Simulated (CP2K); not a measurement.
# CH6BN (SMILES BNC), run twice

Aim: a single-point energy of CH6BN at PM3.

The calculation is run with CP2K 2026.2.

## Step 1: The molecule

The species is CH6BN (9 atoms), meant as a singlet with charge 0. SMILES: `BNC`. The coordinates come from a GFN2-xTB relaxation. This is one conformer, not always the lowest.

Bond lengths: B1–N2 1.376 Å, N2–C3 1.444 Å, B1–H4 1.172 Å, B1–H5 1.172 Å, N2–H6 1.011 Å, C3–H7 1.088 Å, C3–H8 1.094 Å, C3–H9 1.094 Å. Some angles: B1–N2–C3 127.6°, B1–N2–H6 120.7°, C3–N2–H6 111.7°, N2–B1–H4 119.1°, N2–B1–H5 118.7°, N2–C3–H7 109.2°, N2–C3–H8 110.9°, N2–C3–H9 111.0°, H4–B1–H5 122.2°, H7–C3–H8 108.7°.

## Step 2: First attempt

The input, molecule.xyz:

```xyz
9

B     -0.825230     0.736420    -0.879390
N      0.113990     0.494130     0.096230
C      0.551170    -0.786950     0.600060
H     -1.363250    -0.170810    -1.390630
H     -1.061500     1.846560    -1.170790
H      0.591970     1.258190     0.553690
H      0.017630    -1.578680     0.077860
H      1.625290    -0.923460     0.441120
H      0.349930    -0.875400     1.671840
```

The input, gas.inp:

```
&FORCE_EVAL
  METHOD QUICKSTEP
  &DFT
    &QS
      METHOD PM3
      EPS_DEFAULT 1.0E-10
      &SE
        &COULOMB
          CUTOFF [angstrom] 50
          RC_RANGE [angstrom] 0
        &END COULOMB
        &EXCHANGE
          CUTOFF [angstrom] 50
          RC_RANGE [angstrom] 0
        &END EXCHANGE
      &END SE
    &END QS
    # cluster boundary conditions
    &POISSON
      PERIODIC NONE
      POISSON_SOLVER ANALYTIC
    &END POISSON
    &SCF
      SCF_GUESS ATOMIC
      EPS_SCF 1.0E-06
      MAX_SCF 150
      ADDED_MOS 4
      &DIAGONALIZATION
        ALGORITHM STANDARD
      &END DIAGONALIZATION
      &MIXING
        METHOD DIRECT_P_MIXING
        ALPHA 0.4
      &END MIXING
    &END SCF
    &PRINT
      &MOMENTS
        PERIODIC F
        REFERENCE COM
        MAX_MOMENT 1
      &END MOMENTS
      &MO ON
        ENERGIES T
        OCCUPATION_NUMBERS T
        NDIGITS 6
        &EACH
          QS_SCF 0
        &END EACH
        ADD_LAST NUMERIC
      &END MO
      &HIRSHFELD OFF
      &END HIRSHFELD
    &END PRINT
  &END DFT
  &SUBSYS
    &CELL
      ABC [Ang] 15 15.4 15.1
      PERIODIC NONE
    &END CELL
    &TOPOLOGY
      COORD_FILE_NAME molecule.xyz
      COORD_FILE_FORMAT XYZ
      &CENTER_COORDINATES
      &END CENTER_COORDINATES
    &END TOPOLOGY
  &END SUBSYS
&END FORCE_EVAL

&GLOBAL
  PROJECT_NAME gas
  RUN_TYPE ENERGY
  PRINT_LEVEL MEDIUM
&END GLOBAL
```

Run with:

```
OMP_NUM_THREADS=1 cp2k.psmp -i gas.inp > gas.out 2>&1
```

Standard output:

```text
*******************************************************************************
 *   ___                                                                       *
 *  /   \                                                                      *
 * [ABORT]                                                                     *
 *  \___/                            Unknown unit: Ang                         *
 *    |                                                                        *
 *  O/|                                                                        *
 * /| |                                                                        *
 * / \                                                   common/cp_units.F:384 *
 *******************************************************************************

 ===== Routine Calling Stack =====

            6 val_create_parsing
            5 section_vals_parse
            4 section_vals_parse
            3 section_vals_parse
            2 section_vals_parse
            1 read_input
```

It took 0.97 s on 1 thread of AMD EPYC 7R43 (Zen 3), shared host; peak memory 0.16 GiB.

## Step 3: What went wrong

The program refused the input.

The log says `\___/                            Unknown unit: Ang`. The fault: the input holds a word that the program doesn't know.

## Step 4: Second attempt

molecule.xyz is that of step 2.

The input, mol.inp:

```
&GLOBAL
  PROJECT mol
  RUN_TYPE ENERGY
  PRINT_LEVEL MEDIUM
&END GLOBAL
&FORCE_EVAL
  METHOD QUICKSTEP
  &DFT
    &QS
      METHOD PM3
      EPS_DEFAULT 1.0E-10
      &SE
        &COULOMB
          CUTOFF [angstrom] 50
          RC_RANGE [angstrom] 0
        &END COULOMB
        &EXCHANGE
          CUTOFF [angstrom] 50
          RC_RANGE [angstrom] 0
        &END EXCHANGE
      &END SE
    &END QS
    &POISSON
      PERIODIC NONE
      POISSON_SOLVER ANALYTIC
    &END POISSON
    &SCF
      SCF_GUESS ATOMIC
      EPS_SCF 1.0E-06
      MAX_SCF 150
      ADDED_MOS 4
      &DIAGONALIZATION
        ALGORITHM STANDARD
      &END DIAGONALIZATION
      &MIXING
        METHOD DIRECT_P_MIXING
        ALPHA 0.4
      &END MIXING
    &END SCF
    &PRINT
      &MOMENTS
        PERIODIC F
        REFERENCE COM
        MAX_MOMENT 1
      &END MOMENTS
      &MO ON
        ENERGIES T
        OCCUPATION_NUMBERS T
        NDIGITS 6
        &EACH
          QS_SCF 0
        &END EACH
        ADD_LAST NUMERIC
      &END MO
      &HIRSHFELD OFF
      &END HIRSHFELD
    &END PRINT
  &END DFT
  &SUBSYS
    &CELL
      ABC 15 15.4 15.1
      PERIODIC NONE
    &END CELL
    &TOPOLOGY
      COORD_FILE_NAME molecule.xyz
      COORD_FILE_FORMAT XYZ
      &CENTER_COORDINATES
      &END CENTER_COORDINATES
    &END TOPOLOGY
  &END SUBSYS
&END FORCE_EVAL
```

Run with:

```
OMP_NUM_THREADS=1 cp2k.psmp -i mol.inp > mol.out 2>&1
```

Standard output:

```text
CP2K| version string:                                       CP2K version 2026.2
[...]
 GLOBAL| Method name                                                        CP2K
[...]
 GLOBAL| Run type                                                         ENERGY
[...]
                             - Atoms:                                          9
[...]
                             - Spherical basis functions:                     18
[...]
 Number of electrons:                                                         18
[...]
     1 P_Mix/Diag. 0.40E+00    0.0     0.82049693       -10.8640080946 -1.09E+01
[...]
    18 DIIS/Diag.  0.75E-07    0.0     0.00000020       -15.8568947422 -1.16E-12
  *** SCF run converged in    18 steps ***
  Core-core repulsion energy [eV]:                            905.05349603589536
  Core Hamiltonian energy [eV]:                              -639.99726783401570
  Two-electron integral energy [eV]:                        -1393.08855560757820
  Electronic energy [eV]:                                   -1336.54154563780480
  Total energy [eV]:                                         -431.48804960190938
  Atomic reference energy [eV]:                               431.14473283664449
  Heat of formation [kcal/mol]:                                -7.91707331415254
[...]
 SE_DIPOLE| Moment [Debye]         -1.28882530       0.51817478      -1.34297017
 SE_DIPOLE| Derivative [a.u.]       0.00000000       0.00000000       0.00000000
 ENERGY| Total FORCE_EVAL ( QS ) energy [hartree]            -15.856894742159426
[...]
```

Run time: 1 s. Hardware: 1 thread of AMD EPYC 7R43 (Zen 3), shared host; peak memory 0.18 GiB.

## Step 5: Results

Level: PM3.

| quantity | value |
| --- | --- |
| total energy | -15.85689 Eh |
| dipole moment | 1.93 D |
| HOMO energy | -9.72 eV |
| LUMO energy | 1.17 eV |
| HOMO–LUMO gap | 10.89 eV |
| heat of formation | -7.9 kcal/mol |
